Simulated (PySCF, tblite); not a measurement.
# C₃H₇ClO, a complex of two parts: infrared bands, interaction energy, NMR shifts and electronic excitations, part 2 of 3

tblite 0.8.0 and PySCF 2.14.0. Atoms count from 0, parts from 1. Earlier steps stand in the parts before.

## Step 4: Counterpoise and decomposition: PBE0-D3(BJ)/def2-TZVP

What the job is given:

```
{"job": {"kind": "inter", "xc": "PBE0", "basis": "def2-TZVP", "disp": "d3bj", "pairs": false}, "charge": 0, "multiplicity": 1, "parts": [{"atoms": "0-1", "charge": 0, "multiplicity": 1}, {"atoms": "2-11", "charge": 0, "multiplicity": 1}]}
Cl    -1.361522    -0.236708    -0.421168
H     -0.709123    -0.224827    -1.530963
C      2.739870    -0.586543    -3.069980
C      1.534159     0.306707    -3.077689
C      1.804188     1.760475    -3.353111
O      0.418629    -0.110725    -2.858168
H      2.451685    -1.612744    -2.859270
H      3.439197    -0.239285    -2.311992
H      3.240812    -0.535446    -4.034433
H      2.801504     1.923971    -3.748662
H      1.694493     2.311306    -2.419388
H      1.058662     2.149542    -4.042807
```

Level: PBE0-D3(BJ)/def2-TZVP interaction energy, counterpoise and uncorrected, gas phase.

What it wrote:

```text
part 1, own basis, geometry of the cluster
coarse grid: 2248 points
cycle   1  E = -460.6518918811  dE = -4.608e-02  |g| = 1.919e-01  |ddm| = 7.995e-01
cycle   2  E = -460.6549513520  dE = -3.059e-03  |g| = 1.865e-01  |ddm| = 3.557e-01
cycle   3  E = -460.6638097061  dE = -8.858e-03  |g| = 1.445e-02  |ddm| = 1.639e-01
cycle   4  E = -460.6638306721  dE = -2.097e-05  |g| = 2.779e-03  |ddm| = 7.504e-03
cycle   5  E = -460.6638323185  dE = -1.646e-06  |g| = 1.085e-03  |ddm| = 2.593e-03
final grid: 17120 points
cycle   6  E = -460.6643545078  dE = -4.366e-06  |g| = 2.149e-03  |ddm| = 4.425e-03
cycle   7  E = -460.6643545823  dE = -7.449e-08  |g| = 1.725e-03  |ddm| = 2.686e-03
cycle   8  E = -460.6643551389  dE = -5.566e-07  |g| = 1.387e-04  |ddm| = 1.399e-03
cycle   9  E = -460.6643551444  dE = -5.535e-09  |g| = 1.985e-05  |ddm| = 1.115e-04
cycle  10  E = -460.6643551445  dE = -8.242e-11  |g| = 4.620e-06  |ddm| = 1.621e-05
converged SCF energy = -460.6643551445

part 2, own basis, geometry of the cluster
coarse grid: 8064 points
cycle   1  E = -192.8804069755  dE =  4.217e-01  |g| = 7.987e-01  |ddm| = 2.217e+00
cycle   2  E = -192.4917163555  dE =  3.887e-01  |g| = 1.630e+00  |ddm| = 5.545e+00
cycle   3  E = -193.0025488602  dE = -5.108e-01  |g| = 1.704e-01  |ddm| = 4.843e+00
cycle   4  E = -193.0089384980  dE = -6.390e-03  |g| = 5.105e-02  |ddm| = 1.495e-01
cycle   5  E = -193.0095222890  dE = -5.838e-04  |g| = 5.683e-03  |ddm| = 3.574e-02
cycle   6  E = -193.0095278872  dE = -5.598e-06  |g| = 1.643e-03  |ddm| = 7.360e-03
final grid: 77064 points
cycle   7  E = -193.0018431058  dE = -2.673e-05  |g| = 1.209e-02  |ddm| = 4.984e-02
cycle   8  E = -193.0017666504  dE =  7.646e-05  |g| = 2.359e-02  |ddm| = 2.564e-02
cycle   9  E = -193.0018698948  dE = -1.032e-04  |g| = 1.917e-03  |ddm| = 2.068e-02
cycle  10  E = -193.0018706321  dE = -7.373e-07  |g| = 1.813e-04  |ddm| = 1.886e-03
cycle  11  E = -193.0018706397  dE = -7.662e-09  |g| = 3.953e-05  |ddm| = 1.881e-04
cycle  12  E = -193.0018706401  dE = -4.021e-10  |g| = 9.735e-06  |ddm| = 7.238e-05
converged SCF energy = -193.0018706401

part 1, own basis, relaxed alone
coarse grid: 2248 points
cycle   1  E = -460.6524224683  dE = -4.063e-02  |g| = 1.895e-01  |ddm| = 8.038e-01
cycle   2  E = -460.6555373339  dE = -3.115e-03  |g| = 1.824e-01  |ddm| = 3.512e-01
cycle   3  E = -460.6639464925  dE = -8.409e-03  |g| = 1.430e-02  |ddm| = 1.607e-01
cycle   4  E = -460.6639670385  dE = -2.055e-05  |g| = 2.791e-03  |ddm| = 7.430e-03
cycle   5  E = -460.6639687131  dE = -1.675e-06  |g| = 1.053e-03  |ddm| = 2.565e-03
final grid: 17120 points
cycle   6  E = -460.6643951764  dE = -4.344e-06  |g| = 2.193e-03  |ddm| = 4.682e-03
cycle   7  E = -460.6643952756  dE = -9.917e-08  |g| = 1.748e-03  |ddm| = 2.792e-03
cycle   8  E = -460.6643958262  dE = -5.506e-07  |g| = 1.344e-04  |ddm| = 1.427e-03
cycle   9  E = -460.6643958313  dE = -5.123e-09  |g| = 2.168e-05  |ddm| = 1.073e-04
cycle  10  E = -460.6643958314  dE = -1.083e-10  |g| = 4.334e-06  |ddm| = 1.730e-05
converged SCF energy = -460.6643958314

part 2, own basis, relaxed alone
coarse grid: 8064 points
cycle   1  E = -192.8828033187  dE =  4.184e-01  |g| = 7.917e-01  |ddm| = 2.211e+00
cycle   2  E = -192.5186022831  dE =  3.642e-01  |g| = 1.592e+00  |ddm| = 6.321e+00
cycle   3  E = -193.0026644246  dE = -4.841e-01  |g| = 1.670e-01  |ddm| = 5.515e+00
cycle   4  E = -193.0088004387  dE = -6.136e-03  |g| = 4.927e-02  |ddm| = 1.546e-01
cycle   5  E = -193.0093435065  dE = -5.431e-04  |g| = 5.452e-03  |ddm| = 3.734e-02
cycle   6  E = -193.0093485374  dE = -5.031e-06  |g| = 1.710e-03  |ddm| = 7.130e-03
final grid: 77064 points
cycle   7  E = -193.0026163375  dE = -2.457e-05  |g| = 1.246e-02  |ddm| = 4.599e-02
cycle   8  E = -193.0025364838  dE =  7.985e-05  |g| = 2.420e-02  |ddm| = 3.012e-02
cycle   9  E = -193.0026447967  dE = -1.083e-04  |g| = 1.895e-03  |ddm| = 2.417e-02
cycle  10  E = -193.0026455184  dE = -7.216e-07  |g| = 1.784e-04  |ddm| = 1.936e-03
cycle  11  E = -193.0026455258  dE = -7.471e-09  |g| = 4.096e-05  |ddm| = 1.936e-04
cycle  12  E = -193.0026455262  dE = -4.262e-10  |g| = 1.063e-05  |ddm| = 8.572e-05
converged SCF energy = -193.0026455262

cluster
final grid: 94184 points
cycle   1  E = -653.6735934257  dE = -1.050e-02  |g| = 5.203e-02  |ddm| = 5.210e-01
cycle   2  E = -653.6727595699  dE =  8.339e-04  |g| = 8.913e-02  |ddm| = 1.020e-01
cycle   3  E = -653.6742205076  dE = -1.461e-03  |g| = 1.303e-02  |ddm| = 6.550e-02
cycle   4  E = -653.6742506032  dE = -3.010e-05  |g| = 3.049e-03  |ddm| = 1.425e-02
cycle   5  E = -653.6742527755  dE = -2.172e-06  |g| = 9.374e-04  |ddm| = 6.102e-03
cycle   6  E = -653.6742529858  dE = -2.102e-07  |g| = 2.123e-04  |ddm| = 1.349e-03
cycle   7  E = -653.6742529955  dE = -9.733e-09  |g| = 3.852e-05  |ddm| = 1.617e-04
cycle   8  E = -653.6742529958  dE = -3.125e-10  |g| = 1.035e-05  |ddm| = 3.728e-05
converged SCF energy = -653.6742529958

part 1 in the basis of the cluster
final grid: 94184 points
cycle   1  E = -460.6648340739  dE = -4.801e-04  |g| = 2.977e-03  |ddm| = 2.508e-01
cycle   2  E = -460.6648368026  dE = -2.729e-06  |g| = 2.325e-03  |ddm| = 1.462e-02
cycle   3  E = -460.6648381075  dE = -1.305e-06  |g| = 3.558e-04  |ddm| = 2.599e-03
cycle   4  E = -460.6648381378  dE = -3.040e-08  |g| = 4.296e-05  |ddm| = 5.922e-04
cycle   5  E = -460.6648381383  dE = -4.237e-10  |g| = 1.191e-05  |ddm| = 4.093e-05
converged SCF energy = -460.6648381383

part 2 in the basis of the cluster
final grid: 94184 points
cycle   1  E = -193.0020504617  dE = -1.787e-04  |g| = 1.617e-03  |ddm| = 1.613e-01
cycle   2  E = -193.0020514807  dE = -1.019e-06  |g| = 1.643e-03  |ddm| = 9.945e-03
cycle   3  E = -193.0020518615  dE = -3.808e-07  |g| = 7.988e-04  |ddm| = 2.813e-03
cycle   4  E = -193.0020519676  dE = -1.061e-07  |g| = 2.268e-04  |ddm| = 6.770e-04
cycle   5  E = -193.0020519798  dE = -1.219e-08  |g| = 6.875e-06  |ddm| = 2.237e-04
cycle   6  E = -193.0020519798  dE = -1.171e-11  |g| = 3.839e-06  |ddm| = 1.340e-05
converged SCF energy = -193.0020519798

Interaction energy (kcal/mol)
  counterpoise       -5.497
  uncorrected        -5.914
  dispersion part    -0.877
  deformation         0.517
  binding            -4.980

Decomposition of the uncorrected value (kcal/mol)
  electrostatic     -10.231
  Pauli              12.199
  orbital            -7.005
  dispersion         -0.877

Charge of each part in the cluster: -0.039 0.039
```

Run time: 60 s. Hardware: 1 thread of Intel Xeon Platinum 8259CL at 2.50GHz, shared host; peak memory 0.61 GiB.

Contacts at this geometry (a selection, picked against the atoms' radii; other short pairs can be missing):

```
  atoms  distance (Å)  kind (by distance and angle)  angle (°)
H1···O5          1.75                 hydrogen bond        170
```

The decomposition goes in steps from the parts' own densities: electrostatics between them unchanged, then the rise on making their orbitals orthogonal (called Pauli here; it holds the exchange-correlation between the parts too, so it can be small or negative at long range), then orbital relaxation, then the dispersion term. Charges of the parts share the cluster's density out in proportion to the parts' own densities.

The SCF energies in the log hold no dispersion term; the tabulated energies do.

The parts:

```
part   SMILES  deformation (kcal/mol)  HOMO alone (eV)  charge in the cluster (e)
   1       Cl                    0.03            -9.41                     -0.039
   2  CC(C)=O                    0.49            -7.22                      0.039
```

## Step 5: Shielding tensors: PBE0/pcSseg-1

The job, as its differences from that of step 4:

```diff
@@ -1,2 +1,2 @@
-{"job": {"kind": "inter", "xc": "PBE0", "basis": "def2-TZVP", "disp": "d3bj", "pairs": false}, "charge": 0, "multiplicity": 1, "parts": [{"atoms": "0-1", "charge": 0, "multiplicity": 1}, {"atoms": "2-11", "charge": 0, "multiplicity": 1}]}
+{"job": {"kind": "nmr", "xc": "PBE0", "basis": "pcSseg-1"}, "charge": 0, "multiplicity": 1, "parts": [{"atoms": "0-1", "charge": 0, "multiplicity": 1}, {"atoms": "2-11", "charge": 0, "multiplicity": 1}]}
 Cl    -1.361522    -0.236708    -0.421168
```

Level: GIAO PBE0/pcSseg-1 NMR shielding, non-relativistic, gas phase.

What it wrote:

```text
coarse grid: 10312 points
cycle   1  E = -653.3916498483  dE =  4.003e-01  |g| = 7.514e-01  |ddm| = 2.785e+00
cycle   2  E = -653.1231142391  dE =  2.685e-01  |g| = 1.421e+00  |ddm| = 1.766e+00
cycle   3  E = -653.4988627839  dE = -3.757e-01  |g| = 1.819e-01  |ddm| = 1.348e+00
cycle   4  E = -653.5064545336  dE = -7.592e-03  |g| = 3.644e-02  |ddm| = 1.667e-01
cycle   5  E = -653.5067205643  dE = -2.660e-04  |g| = 7.968e-03  |ddm| = 2.863e-02
cycle   6  E = -653.5067336950  dE = -1.313e-05  |g| = 2.565e-03  |ddm| = 7.225e-03
cycle   7  E = -653.5067349383  dE = -1.243e-06  |g| = 4.443e-04  |ddm| = 2.755e-03
final grid: 94184 points
cycle   8  E = -653.5456291296  dE = -1.691e-05  |g| = 1.117e-02  |ddm| = 1.741e-02
cycle   9  E = -653.5455713781  dE =  5.775e-05  |g| = 2.073e-02  |ddm| = 2.055e-02
cycle  10  E = -653.5456522094  dE = -8.083e-05  |g| = 1.946e-03  |ddm| = 1.486e-02
cycle  11  E = -653.5456529476  dE = -7.382e-07  |g| = 2.074e-04  |ddm| = 1.529e-03
cycle  12  E = -653.5456529571  dE = -9.534e-09  |g| = 3.692e-05  |ddm| = 1.987e-04
cycle  13  E = -653.5456529574  dE = -2.598e-10  |g| = 1.038e-05  |ddm| = 4.125e-05
converged SCF energy = -653.5456529574

GIAO shielding tensors (ppm)
atom      isotropic    diamagn.    paramagn.     s11        s22        s33       span
  0 Cl     973.488    1150.169    -176.681    876.159    894.360   1149.945    273.786
  1 H       26.220      31.154      -4.935     15.457     16.144     47.058     31.601
  2 C      150.571     254.395    -103.824    128.418    132.782    190.513     62.095
  3 C      -32.816     249.353    -282.170   -105.845    -97.016    104.412    210.257
  4 C      156.431     252.382     -95.952    137.207    142.619    189.465     52.258
  5 O     -303.920     409.163    -713.083   -852.902   -391.899    333.041   1185.943
  6 H       29.608      31.431      -1.823     26.130     28.456     34.238      8.107
  7 H       29.251      32.045      -2.793     27.012     28.662     32.080      5.067
  8 H       29.277      26.054       3.223     26.407     28.820     32.605      6.198
  9 H       29.346      27.653       1.693     26.002     29.866     32.170      6.168
 10 H       29.512      32.827      -3.315     26.657     28.394     33.485      6.827
 11 H       29.583      27.910       1.674     26.108     28.302     34.341      8.233

== part 1 alone, relaxed ==
coarse grid: 2248 points
cycle   1  E = -460.6127020445  dE = -3.981e-02  |g| = 1.929e-01  |ddm| = 9.793e-01
cycle   2  E = -460.6170471039  dE = -4.345e-03  |g| = 1.762e-01  |ddm| = 4.065e-01
cycle   3  E = -460.6248341981  dE = -7.787e-03  |g| = 9.534e-03  |ddm| = 1.826e-01
cycle   4  E = -460.6248428268  dE = -8.629e-06  |g| = 4.747e-04  |ddm| = 5.262e-03
final grid: 17120 points
cycle   5  E = -460.6294836412  dE = -5.560e-06  |g| = 2.631e-03  |ddm| = 4.786e-03
cycle   6  E = -460.6294838700  dE = -2.288e-07  |g| = 1.704e-03  |ddm| = 3.250e-03
cycle   7  E = -460.6294843043  dE = -4.343e-07  |g| = 1.680e-04  |ddm| = 1.661e-03
cycle   8  E = -460.6294843119  dE = -7.597e-09  |g| = 1.653e-05  |ddm| = 1.899e-04
cycle   9  E = -460.6294843119  dE = -7.435e-11  |g| = 3.410e-06  |ddm| = 1.577e-05
converged SCF energy = -460.6294843119

GIAO shielding tensors (ppm)
atom      isotropic    diamagn.    paramagn.     s11        s22        s33       span
  0 Cl     949.812    1146.368    -196.556    850.138    850.138   1149.159    299.020
  1 H       30.669      28.784       1.886     23.524     23.524     44.959     21.435

== part 2 alone, relaxed ==
coarse grid: 8064 points
cycle   1  E = -192.7488447868  dE =  4.251e-01  |g| = 7.766e-01  |ddm| = 2.611e+00
cycle   2  E = -192.4074599642  dE =  3.414e-01  |g| = 1.544e+00  |ddm| = 2.385e+00
cycle   3  E = -192.8659891024  dE = -4.585e-01  |g| = 1.571e-01  |ddm| = 1.856e+00
cycle   4  E = -192.8715773939  dE = -5.588e-03  |g| = 4.502e-02  |ddm| = 1.372e-01
cycle   5  E = -192.8720362019  dE = -4.588e-04  |g| = 5.771e-03  |ddm| = 3.449e-02
cycle   6  E = -192.8720418770  dE = -5.675e-06  |g| = 2.170e-03  |ddm| = 4.119e-03
final grid: 77064 points
cycle   7  E = -192.9069666726  dE =  2.211e-06  |g| = 1.383e-02  |ddm| = 1.898e-02
cycle   8  E = -192.9068649628  dE =  1.017e-04  |g| = 2.715e-02  |ddm| = 2.924e-02
cycle   9  E = -192.9070024206  dE = -1.375e-04  |g| = 1.756e-03  |ddm| = 2.057e-02
cycle  10  E = -192.9070030737  dE = -6.531e-07  |g| = 1.261e-04  |ddm| = 1.107e-03
cycle  11  E = -192.9070030775  dE = -3.775e-09  |g| = 2.939e-05  |ddm| = 2.005e-04
cycle  12  E = -192.9070030777  dE = -2.175e-10  |g| = 8.778e-06  |ddm| = 4.754e-05
converged SCF energy = -192.9070030777

GIAO shielding tensors (ppm)
atom      isotropic    diamagn.    paramagn.     s11        s22        s33       span
  0 C      154.873     252.941     -98.067    135.047    137.211    192.362     57.315
  1 C      -21.099     247.932    -269.031   -108.148    -58.569    103.419    211.567
  2 C      154.874     252.934     -98.059    134.999    137.221    192.403     57.404
  3 O     -358.869     399.501    -758.371   -956.843   -434.744    314.979   1271.822
  4 H       29.819      29.856      -0.037     26.737     27.958     34.760      8.023
  5 H       29.486      30.817      -1.331     26.516     29.719     32.221      5.706
  6 H       29.583      30.311      -0.728     26.845     28.944     32.961      6.116
  7 H       29.489      30.813      -1.324     26.526     29.706     32.234      5.708
  8 H       29.579      30.314      -0.735     26.831     28.956     32.949      6.118
  9 H       29.820      29.854      -0.034     26.738     27.955     34.767      8.029
```

It took 35 s on 1 thread of Intel Xeon Platinum 8259CL at 2.50GHz, shared host; peak memory 0.62 GiB.

The references, computed at this level on geometries of the same kind, shield at (ppm): ¹H TMS 31.72, ¹³C TMS 186.9, ¹⁷O H2O 336.1, ³⁵Cl HCl 950. Their shielding less the atom's gives the shift. The references are single molecules in the gas phase, so shifts against H2O, NH3, PH3, H3PO4 or CFCl3 are not on the usual liquid scales and can be off by tens of ppm.

```
atoms                       environment  σ (ppm)  δ (ppm)
   C3           carbon bonded to 2 C, O    -32.8    219.7
   C2           carbon bonded to C, 3 H    150.6     36.4
   C4           carbon bonded to C, 3 H    156.4     30.5
   H1            hydrogen on a chlorine    26.22     5.50
   H7  hydrogen on a carbon bonded to C    29.25     2.47
   H8  hydrogen on a carbon bonded to C    29.28     2.44
   H9  hydrogen on a carbon bonded to C    29.35     2.37
  H10  hydrogen on a carbon bonded to C    29.51     2.20
  H11  hydrogen on a carbon bonded to C    29.58     2.13
   H6  hydrogen on a carbon bonded to C    29.61     2.11
  Cl0              chlorine bonded to H      973      -24
   O5                oxygen bonded to C   -303.9    640.0
```

The run also stored atomic charges by several schemes (e):

```
atoms  Mulliken    IAO  Hirshfeld  ESP fit
  Cl0     -0.31  -0.28      -0.20    -0.28
   C2     -0.27  -0.48      -0.12    -0.63
   C3      0.16   0.42       0.20     0.74
   C4     -0.28  -0.48      -0.12    -0.57
   O5     -0.43  -0.42      -0.19    -0.45
```

Mayer bond orders: C2–C3 1.02, C3–C4 1.00, C3–O5 1.89.

Against the parts alone, each relaxed by itself:

```
atom  σ alone (ppm)  σ in the cluster  shift on binding (ppm)
  O5        -358.87           -303.92                  -54.95
 Cl0         949.81            973.49                  -23.68
  C3         -21.10            -32.82                  +11.72
  C2         154.87            150.57                   +4.30
  C4         154.87            156.43                   -1.56
  H1          30.67             26.22                   +4.45
  H8          29.58             29.28                   +0.31
 H11          29.82             29.58                   +0.24
  H7          29.49             29.25                   +0.23
```

[end of part 2 of 3]
